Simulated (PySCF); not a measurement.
# 1,2,3-trifluoropropane (C₃H₅F₃): NMR shifts at several levels of theory

How much do the NMR shifts of 1,2,3-trifluoropropane (C₃H₅F₃) (`FCC(F)CF`) depend on the level of theory, and what does each level cost?

The runs use PySCF 2.14.0, with density-fitted response routines of our own; the level of theory stands in each step. All values are computed, except where a source is named. Atoms are numbered from 0 throughout.

### 1 Starting geometry

11 atoms, charge 0, multiplicity 1; geometry from: GFN2-xTB. The atoms were then displaced at random by about 0.01 Å, so the start is not that level's minimum.

Bonds of the start (Å): F0–C1 1.35, C1–C2 1.51, C2–F3 1.38, C2–C4 1.54, C4–F5 1.36, C1–H6 1.09, C1–H7 1.07, C2–H8 1.09, C4–H9 1.11, C4–H10 1.10.

### 2 Relaxing the molecule at PBE0-D3(BJ)/def2-SVP

What the job is given:

```
{"job": {"xc": "PBE0", "basis": "def2-SVP", "d3": "d3bj", "grid": 1, "shake": 0.01, "kind": "geom"}, "charge": 0, "multiplicity": 1}
F     -1.152180     1.505670    -0.322210
C     -1.261990     0.161780    -0.279060
C     -0.072120    -0.433480     0.439470
F     -0.102110    -0.164730     1.791730
C      1.278000     0.107740    -0.080010
F      1.544490    -0.442620    -1.290390
H     -1.273280    -0.197590    -1.308720
H     -2.166350    -0.077060     0.245280
H     -0.079780    -1.518300     0.359930
H      2.089760    -0.164060     0.620590
H      1.233670     1.196830    -0.192280
```

The run is started by

```sh
$ OMP_NUM_THREADS=1 python probes_run.py task.json out
```

This one command runs all jobs of the session in turn.

Standard output:

```text
step   0  E = -416.09768009  max force = 0.021729
step   1  E = -416.09984062  max force = 0.008324
step   2  E = -416.10130850  max force = 0.002324
step   3  E = -416.10142279  max force = 0.000952
step   4  E = -416.10144533  max force = 0.000355
step   5  E = -416.10147565  max force = 0.000924
step   6  E = -416.10148551  max force = 0.000625
step   7  E = -416.10148709  max force = 0.000197
optimisation converged
```

Wall time 26 s (1 thread of Arm Neoverse V2, shared host); peak memory 0.46 GiB.

Step by step:

```csv
step,energy from step 0 (eV),largest force component (eV/Å)
0,0.0000,1.1174
1,-0.0588,0.4280
2,-0.0987,0.1195
3,-0.1018,0.0490
4,-0.1025,0.0183
5,-0.1033,0.0475
6,-0.1036,0.0321
7,-0.1036,0.0101
```

Distances of close pairs at the start and the end, largest changes first:

```csv
bond,before (Å),after (Å),change (Å)
C1–H7,1.072,1.103,+0.030
C2–C4,1.545,1.516,-0.028
F0–C1,1.349,1.369,+0.020
C2–H8,1.088,1.106,+0.018
C4–F5,1.356,1.370,+0.014
C1–H6,1.091,1.103,+0.012
C1–C2,1.512,1.506,-0.006
C4–H10,1.096,1.101,+0.006
```

The final coordinates are the input of the step that follows.

```csv
at the end point,value
point group (found at 0.08 Å tolerance),C1
"rotational constants (GHz, main isotopes)","4.171, 2.994, 2.084"
dipole moment (D),1.54
```

### 3 Shielding tensors: PBE0/6-31G*

What the job is given:

```
{"job": {"kind": "nmr", "xc": "PBE0", "basis": "6-31G*", "pop": true}, "charge": 0, "multiplicity": 1}
F     -0.613709     1.734251    -0.620463
C     -1.021482     0.426917    -0.631540
C     -0.277242    -0.370305     0.407134
F     -0.650562     0.026110     1.669077
C      1.226822    -0.204676     0.310680
F      1.644345    -0.644179    -0.917437
H     -0.822933    -0.004545    -1.626535
H     -2.103440     0.386125    -0.422935
H     -0.543558    -1.435538     0.278137
H      1.719998    -0.790576     1.102752
H      1.484003     0.859748     0.428721
```

With the program's defaults for keys left out, this is: GIAO PBE0/6-31G* NMR shielding, non-relativistic, gas phase.

Standard output:

```text
coarse grid: 9616 points
cycle   1  E = -416.3096605468  dE =  6.341e-01  |g| = 7.570e-01  |ddm| = 2.869e+00
cycle   2  E = -416.2151765933  dE =  9.448e-02  |g| = 1.091e+00  |ddm| = 1.304e+00
cycle   3  E = -416.4033299885  dE = -1.882e-01  |g| = 5.464e-02  |ddm| = 8.168e-01
cycle   4  E = -416.4039022986  dE = -5.723e-04  |g| = 2.325e-02  |ddm| = 6.424e-02
cycle   5  E = -416.4040187317  dE = -1.164e-04  |g| = 5.439e-03  |ddm| = 2.300e-02
cycle   6  E = -416.4040227012  dE = -3.970e-06  |g| = 2.280e-03  |ddm| = 4.947e-03
final grid: 95296 points
cycle   7  E = -416.3967088431  dE = -2.720e-05  |g| = 8.910e-03  |ddm| = 1.817e-02
cycle   8  E = -416.3966944027  dE =  1.444e-05  |g| = 1.297e-02  |ddm| = 1.537e-02
cycle   9  E = -416.3967243770  dE = -2.997e-05  |g| = 6.288e-04  |ddm| = 8.626e-03
cycle  10  E = -416.3967244603  dE = -8.331e-08  |g| = 1.611e-04  |ddm| = 7.129e-04
cycle  11  E = -416.3967244654  dE = -5.030e-09  |g| = 2.955e-05  |ddm| = 1.496e-04
cycle  12  E = -416.3967244655  dE = -1.450e-10  |g| = 1.362e-05  |ddm| = 3.399e-05
converged SCF energy = -416.3967244655

GIAO shielding tensors (ppm)
atom      isotropic    diamagn.    paramagn.     s11        s22        s33       span
  0 F      445.695     470.242     -24.546    411.874    456.302    468.909     57.035
  1 C      116.781     242.836    -126.055     89.524     98.961    161.858     72.334
  2 C      109.487     241.600    -132.113     83.025     93.872    151.563     68.539
  3 F      416.774     469.442     -52.667    387.720    426.203    436.401     48.681
  4 C      120.129     243.079    -122.950     88.939     94.699    176.749     87.810
  5 F      442.898     470.220     -27.323    410.027    444.892    473.774     63.748
  6 H       27.461      27.964      -0.503     24.560     27.026     30.797      6.237
  7 H       27.311      27.424      -0.113     23.308     27.001     31.624      8.316
  8 H       27.635      28.352      -0.718     24.835     27.797     30.272      5.436
  9 H       27.558      27.587      -0.029     23.849     27.980     30.844      6.995
 10 H       27.203      28.048      -0.845     24.959     27.251     29.400      4.441
```

Wall time 5.3 s (1 thread of Arm Neoverse V2, shared host); peak memory 0.53 GiB.

The references, computed at this level on geometries of the same kind, shield at (ppm): 1H TMS 31.96, 13C TMS 194.1, 19F CFCl3 198.9. Their shielding less the atom's gives the shift. The references are single molecules in the gas phase, so shifts against H2O, NH3, PH3, H3PO4 or CFCl3 are not on the usual liquid scales and can be off by tens of ppm. Atoms listed in one row are averaged.

```csv
atoms,environment,σ (ppm),δ (ppm)
C2,sp3 CH bonded to F,109.5,84.7
"C1, C4",sp3 CH2 bonded to F,118.5,75.7
"H7, H10",hydrogen on an sp3 CH2 bonded to F,27.26,4.71
"H6, H9",hydrogen on an sp3 CH2 bonded to F,27.51,4.45
H8,hydrogen on an sp3 CH bonded to F,27.63,4.33
F3,fluorine on an sp3 carbon,416.8,-217.9
"F0, F5",fluorine on an sp3 carbon,444.3,-245.4
```

Charges from the same density, by scheme (e):

```csv
atoms,Mulliken,IAO,Hirshfeld,ESP fit
"F0, F5",-0.34,-0.31,-0.11,-0.18
"C1, C4",0.00,0.03,0.03,-0.03
C2,0.14,0.15,0.06,0.23
F3,-0.34,-0.31,-0.11,-0.22
```

Mayer bond orders: F0–C1 0.90, C1–C2 0.96, C2–F3 0.87, C2–C4 0.96, C4–F5 0.89.

### 4 NMR shieldings: PBE0/6-311+G(2d,p)

The job, as its differences from that of step 3:

```diff
@@ -1,2 +1,2 @@
-{"job": {"kind": "nmr", "xc": "PBE0", "basis": "6-31G*", "pop": true}, "charge": 0, "multiplicity": 1}
+{"job": {"kind": "nmr", "xc": "PBE0", "basis": "6-311+G(2d,p)", "pop": true}, "charge": 0, "multiplicity": 1}
 F     -0.613709     1.734251    -0.620463
```

Level: GIAO PBE0/6-311+G(2d,p) NMR shielding, non-relativistic, gas phase.

Standard output:

```text
coarse grid: 9616 points
cycle   1  E = -416.4576411419  dE =  6.352e-01  |g| = 7.189e-01  |ddm| = 2.572e+00
cycle   2  E = -416.3577407879  dE =  9.990e-02  |g| = 1.105e+00  |ddm| = 1.094e+00
cycle   3  E = -416.5366865469  dE = -1.789e-01  |g| = 5.208e-02  |ddm| = 6.800e-01
cycle   4  E = -416.5370835560  dE = -3.970e-04  |g| = 1.831e-02  |ddm| = 4.388e-02
cycle   5  E = -416.5371346174  dE = -5.106e-05  |g| = 9.267e-03  |ddm| = 1.721e-02
cycle   6  E = -416.5371468846  dE = -1.227e-05  |g| = 1.850e-03  |ddm| = 5.630e-03
cycle   7  E = -416.5371474763  dE = -5.917e-07  |g| = 2.596e-04  |ddm| = 1.400e-03
final grid: 95296 points
cycle   8  E = -416.5515677129  dE = -6.655e-05  |g| = 6.716e-03  |ddm| = 4.727e-02
cycle   9  E = -416.5515630243  dE =  4.689e-06  |g| = 8.675e-03  |ddm| = 9.955e-03
cycle  10  E = -416.5515775932  dE = -1.457e-05  |g| = 1.175e-03  |ddm| = 5.199e-03
cycle  11  E = -416.5515777825  dE = -1.893e-07  |g| = 3.192e-04  |ddm| = 9.219e-04
cycle  12  E = -416.5515777983  dE = -1.577e-08  |g| = 4.183e-05  |ddm| = 2.234e-04
cycle  13  E = -416.5515777985  dE = -2.067e-10  |g| = 2.434e-05  |ddm| = 5.014e-05
converged SCF energy = -416.5515777985

GIAO shielding tensors (ppm)
atom      isotropic    diamagn.    paramagn.     s11        s22        s33       span
  0 F      440.471     463.247     -22.776    409.869    444.987    466.558     56.689
  1 C      106.806     243.223    -136.417     76.951     86.557    156.911     79.960
  2 C       97.963     242.529    -144.565     69.881     82.494    141.514     71.633
  3 F      404.873     463.634     -58.761    368.829    413.059    432.730     63.901
  4 C      110.299     243.109    -132.810     77.664     81.610    171.624     93.959
  5 F      434.223     463.040     -28.817    407.119    426.379    469.171     62.052
  6 H       26.902      28.628      -1.725     24.040     26.479     30.188      6.148
  7 H       26.845      28.229      -1.384     22.773     26.483     31.278      8.505
  8 H       27.072      29.109      -2.037     24.329     27.143     29.744      5.415
  9 H       27.092      28.401      -1.309     23.523     27.318     30.436      6.913
 10 H       26.782      28.474      -1.692     24.548     26.938     28.861      4.313
```

It took 14 s on 1 thread of Arm Neoverse V2, shared host; peak memory 0.96 GiB.

This run: δ C2 88.5, C1 77.9, F3 -230.1, F0 -262.6, H7 4.70, H6 4.51 ppm (means over like atoms).

### 5 Nuclear shieldings: PBE0/def2-SVP

The job, as its differences from that of step 4:

```diff
@@ -1,2 +1,2 @@
-{"job": {"kind": "nmr", "xc": "PBE0", "basis": "6-311+G(2d,p)", "pop": true}, "charge": 0, "multiplicity": 1}
+{"job": {"kind": "nmr", "xc": "PBE0", "basis": "def2-SVP", "pop": true}, "charge": 0, "multiplicity": 1}
 F     -0.613709     1.734251    -0.620463
```

With the program's defaults for keys left out, this is: GIAO PBE0/def2-SVP NMR shielding, non-relativistic, gas phase.

Standard output:

```text
coarse grid: 9616 points
cycle   1  E = -415.9498751229  dE =  5.940e-01  |g| = 7.402e-01  |ddm| = 3.200e+00
cycle   2  E = -415.8580570400  dE =  9.182e-02  |g| = 1.061e+00  |ddm| = 1.514e+00
cycle   3  E = -416.0394909874  dE = -1.814e-01  |g| = 5.214e-02  |ddm| = 9.457e-01
cycle   4  E = -416.0399849837  dE = -4.940e-04  |g| = 1.931e-02  |ddm| = 5.619e-02
cycle   5  E = -416.0400600071  dE = -7.502e-05  |g| = 6.308e-03  |ddm| = 2.187e-02
cycle   6  E = -416.0400658453  dE = -5.838e-06  |g| = 1.977e-03  |ddm| = 5.816e-03
final grid: 95296 points
cycle   7  E = -416.0958007593  dE = -2.699e-05  |g| = 7.394e-03  |ddm| = 2.322e-02
cycle   8  E = -416.0957914978  dE =  9.261e-06  |g| = 1.052e-02  |ddm| = 1.394e-02
cycle   9  E = -416.0958118500  dE = -2.035e-05  |g| = 6.396e-04  |ddm| = 8.049e-03
cycle  10  E = -416.0958119329  dE = -8.290e-08  |g| = 1.522e-04  |ddm| = 7.952e-04
cycle  11  E = -416.0958119373  dE = -4.434e-09  |g| = 2.446e-05  |ddm| = 1.443e-04
cycle  12  E = -416.0958119374  dE = -9.209e-11  |g| = 1.315e-05  |ddm| = 3.705e-05
converged SCF energy = -416.0958119374

GIAO shielding tensors (ppm)
atom      isotropic    diamagn.    paramagn.     s11        s22        s33       span
  0 F      449.445     471.153     -21.707    410.380    461.435    476.521     66.141
  1 C      116.459     244.041    -127.583     87.061     98.318    163.998     76.937
  2 C      107.850     247.941    -140.091     79.424     92.084    152.042     72.618
  3 F      421.082     469.170     -48.088    389.367    429.899    443.982     54.615
  4 C      119.712     243.820    -124.108     87.006     93.527    178.602     91.596
  5 F      447.264     471.231     -23.967    409.403    452.327    480.063     70.660
  6 H       27.048      29.449      -2.401     24.085     26.547     30.511      6.425
  7 H       26.840      28.157      -1.317     22.904     26.422     31.195      8.291
  8 H       27.271      30.454      -3.183     24.535     27.277     30.000      5.466
  9 H       27.125      28.324      -1.199     23.555     27.348     30.473      6.918
 10 H       26.797      29.489      -2.692     24.519     26.896     28.975      4.455
```

Wall time 6.2 s (1 thread of Arm Neoverse V2, shared host); peak memory 0.58 GiB.

This run: δ C2 85.9, C1 75.6, F3 -206.4, F0 -233.7, H7 4.52, H6 4.26 ppm (means over like atoms).

### 6 NMR shieldings: PBE0/def2-TZVP

The job, as its differences from that of step 5:

```diff
@@ -1,2 +1,2 @@
-{"job": {"kind": "nmr", "xc": "PBE0", "basis": "def2-SVP", "pop": true}, "charge": 0, "multiplicity": 1}
+{"job": {"kind": "nmr", "xc": "PBE0", "basis": "def2-TZVP", "pop": true}, "charge": 0, "multiplicity": 1}
 F     -0.613709     1.734251    -0.620463
```

Method: GIAO PBE0/def2-TZVP NMR shielding, non-relativistic, gas phase.

Standard output:

```text
coarse grid: 9616 points
cycle   1  E = -416.5060670604  dE =  6.288e-01  |g| = 7.290e-01  |ddm| = 2.361e+00
cycle   2  E = -416.4067519403  dE =  9.932e-02  |g| = 1.114e+00  |ddm| = 1.176e+00
cycle   3  E = -416.5868009093  dE = -1.800e-01  |g| = 5.198e-02  |ddm| = 7.358e-01
cycle   4  E = -416.5872089180  dE = -4.080e-04  |g| = 2.075e-02  |ddm| = 4.778e-02
cycle   5  E = -416.5872839581  dE = -7.504e-05  |g| = 8.521e-03  |ddm| = 2.043e-02
cycle   6  E = -416.5872941410  dE = -1.018e-05  |g| = 2.112e-03  |ddm| = 5.946e-03
cycle   7  E = -416.5872948751  dE = -7.341e-07  |g| = 2.810e-04  |ddm| = 1.775e-03
final grid: 95296 points
cycle   8  E = -416.5919464607  dE = -8.694e-05  |g| = 6.970e-03  |ddm| = 5.274e-02
cycle   9  E = -416.5919414143  dE =  5.046e-06  |g| = 8.945e-03  |ddm| = 1.034e-02
cycle  10  E = -416.5919567341  dE = -1.532e-05  |g| = 1.211e-03  |ddm| = 5.453e-03
cycle  11  E = -416.5919569320  dE = -1.980e-07  |g| = 3.216e-04  |ddm| = 1.128e-03
cycle  12  E = -416.5919569484  dE = -1.634e-08  |g| = 4.535e-05  |ddm| = 2.894e-04
cycle  13  E = -416.5919569486  dE = -2.534e-10  |g| = 2.441e-05  |ddm| = 5.937e-05
converged SCF energy = -416.5919569486

GIAO shielding tensors (ppm)
atom      isotropic    diamagn.    paramagn.     s11        s22        s33       span
  0 F      440.600     467.034     -26.435    409.209    446.173    466.417     57.208
  1 C      105.134     241.704    -136.570     74.538     84.683    156.181     81.643
  2 C       95.943     241.424    -145.481     67.314     80.020    140.495     73.181
  3 F      404.449     465.426     -60.977    370.042    412.645    430.659     60.617
  4 C      108.550     241.853    -133.303     75.227     79.562    170.861     95.635
  5 F      434.605     466.645     -32.040    404.941    428.756    470.117     65.176
  6 H       26.937      28.912      -1.975     24.025     26.590     30.195      6.171
  7 H       26.869      28.379      -1.511     22.781     26.552     31.273      8.493
  8 H       27.080      29.647      -2.567     24.421     27.190     29.628      5.207
  9 H       27.127      28.477      -1.349     23.623     27.355     30.405      6.782
 10 H       26.836      28.926      -2.090     24.585     27.082     28.840      4.255
```

Wall time 17 s (1 thread of Arm Neoverse V2, shared host); peak memory 0.94 GiB.

Key values: δ C2 90.7, C1 79.8, F3 -225.6, F0 -258.7, H7 4.63, H6 4.45 ppm (means over like atoms).

### 7 Nuclear shieldings: PBE0/cc-pVDZ

The job, as its differences from that of step 6:

```diff
@@ -1,2 +1,2 @@
-{"job": {"kind": "nmr", "xc": "PBE0", "basis": "def2-TZVP", "pop": true}, "charge": 0, "multiplicity": 1}
+{"job": {"kind": "nmr", "xc": "PBE0", "basis": "cc-pVDZ", "pop": true}, "charge": 0, "multiplicity": 1}
 F     -0.613709     1.734251    -0.620463
```

Method: GIAO PBE0/cc-pVDZ NMR shielding, non-relativistic, gas phase.

Standard output:

```text
coarse grid: 9616 points
cycle   1  E = -416.3344393426  dE =  6.651e-01  |g| = 7.450e-01  |ddm| = 5.568e+00
cycle   2  E = -416.2407470504  dE =  9.369e-02  |g| = 1.072e+00  |ddm| = 2.034e+00
cycle   3  E = -416.4240509261  dE = -1.833e-01  |g| = 5.575e-02  |ddm| = 1.224e+00
cycle   4  E = -416.4246206418  dE = -5.697e-04  |g| = 2.240e-02  |ddm| = 1.143e-01
cycle   5  E = -416.4247260975  dE = -1.055e-04  |g| = 6.020e-03  |ddm| = 4.104e-02
cycle   6  E = -416.4247309942  dE = -4.897e-06  |g| = 2.331e-03  |ddm| = 8.761e-03
final grid: 95296 points
cycle   7  E = -416.4302333504  dE = -2.947e-05  |g| = 8.053e-03  |ddm| = 4.899e-02
cycle   8  E = -416.4302218295  dE =  1.152e-05  |g| = 1.161e-02  |ddm| = 2.586e-02
cycle   9  E = -416.4302464901  dE = -2.466e-05  |g| = 6.923e-04  |ddm| = 1.427e-02
cycle  10  E = -416.4302465865  dE = -9.636e-08  |g| = 1.889e-04  |ddm| = 1.485e-03
cycle  11  E = -416.4302465932  dE = -6.683e-09  |g| = 2.646e-05  |ddm| = 2.883e-04
cycle  12  E = -416.4302465933  dE = -1.019e-10  |g| = 1.440e-05  |ddm| = 5.081e-05
converged SCF energy = -416.4302465933

GIAO shielding tensors (ppm)
atom      isotropic    diamagn.    paramagn.     s11        s22        s33       span
  0 F      444.612     470.665     -26.053    414.213    453.120    466.503     52.290
  1 C      118.771     244.533    -125.763     89.496    100.872    165.943     76.447
  2 C      108.525     246.413    -137.889     80.681     94.025    150.868     70.187
  3 F      413.900     470.106     -56.206    383.248    422.643    435.811     52.563
  4 C      122.112     244.400    -122.287     89.255     96.504    180.578     91.322
  5 F      441.621     470.588     -28.967    409.440    443.379    472.044     62.603
  6 H       26.934      29.650      -2.717     23.998     26.401     30.402      6.403
  7 H       26.734      28.314      -1.580     22.757     26.308     31.137      8.379
  8 H       27.210      30.558      -3.347     24.426     27.314     29.890      5.465
  9 H       27.031      28.479      -1.448     23.465     27.228     30.399      6.934
 10 H       26.716      29.658      -2.943     24.475     26.773     28.899      4.424
```

Wall time 6.5 s (1 thread of Arm Neoverse V2, shared host); peak memory 0.61 GiB.

This run: δ C2 88.2, C1 76.3, F3 -213.0, F0 -242.2, H7 4.57, H6 4.31 ppm (means over like atoms).

### 8 Nuclear shieldings: PBE0/cc-pVTZ

The job, as its differences from that of step 7:

```diff
@@ -1,2 +1,2 @@
-{"job": {"kind": "nmr", "xc": "PBE0", "basis": "cc-pVDZ", "pop": true}, "charge": 0, "multiplicity": 1}
+{"job": {"kind": "nmr", "xc": "PBE0", "basis": "cc-pVTZ", "pop": true}, "charge": 0, "multiplicity": 1}
 F     -0.613709     1.734251    -0.620463
```

Level: GIAO PBE0/cc-pVTZ NMR shielding, non-relativistic, gas phase.

Standard output:

```text
coarse grid: 9616 points
cycle   1  E = -416.4905314608  dE =  6.236e-01  |g| = 7.320e-01  |ddm| = 6.051e+00
cycle   2  E = -416.3952999786  dE =  9.523e-02  |g| = 1.110e+00  |ddm| = 1.873e+00
cycle   3  E = -416.5710800812  dE = -1.758e-01  |g| = 5.220e-02  |ddm| = 1.143e+00
cycle   4  E = -416.5714925894  dE = -4.125e-04  |g| = 2.211e-02  |ddm| = 9.998e-02
cycle   5  E = -416.5715814455  dE = -8.886e-05  |g| = 8.103e-03  |ddm| = 3.938e-02
cycle   6  E = -416.5715902964  dE = -8.851e-06  |g| = 2.253e-03  |ddm| = 1.018e-02
final grid: 95296 points
cycle   7  E = -416.5703554113  dE = -8.680e-05  |g| = 7.792e-03  |ddm| = 8.679e-02
cycle   8  E = -416.5703459941  dE =  9.417e-06  |g| = 1.110e-02  |ddm| = 2.311e-02
cycle   9  E = -416.5703662580  dE = -2.026e-05  |g| = 9.020e-04  |ddm| = 1.240e-02
cycle  10  E = -416.5703663754  dE = -1.174e-07  |g| = 2.983e-04  |ddm| = 1.731e-03
cycle  11  E = -416.5703663921  dE = -1.677e-08  |g| = 4.508e-05  |ddm| = 5.022e-04
cycle  12  E = -416.5703663924  dE = -2.956e-10  |g| = 1.852e-05  |ddm| = 7.434e-05
converged SCF energy = -416.5703663924

GIAO shielding tensors (ppm)
atom      isotropic    diamagn.    paramagn.     s11        s22        s33       span
  0 F      441.204     469.503     -28.299    412.083    446.667    464.861     52.779
  1 C      106.249     238.173    -131.924     76.527     86.024    156.195     79.668
  2 C       97.847     241.519    -143.671     69.692     81.766    142.083     72.391
  3 F      404.429     469.237     -64.808    370.607    412.873    429.808     59.201
  4 C      109.793     238.446    -128.652     77.022     81.201    171.156     94.134
  5 F      435.413     469.051     -33.639    406.371    430.456    469.411     63.040
  6 H       26.745      29.148      -2.403     23.850     26.315     30.070      6.220
  7 H       26.667      28.684      -2.016     22.584     26.277     31.141      8.557
  8 H       26.910      29.740      -2.830     24.176     27.008     29.546      5.370
  9 H       26.937      28.678      -1.741     23.417     27.132     30.262      6.845
 10 H       26.645      29.210      -2.565     24.434     26.820     28.680      4.246
```

It took 21 s on 1 thread of Arm Neoverse V2, shared host; peak memory 0.93 GiB.

This run: δ C2 89.4, C1 79.3, F3 -221.8, F0 -255.7, H7 4.63, H6 4.45 ppm (means over like atoms).

(Part 1 of 2 ends here.)
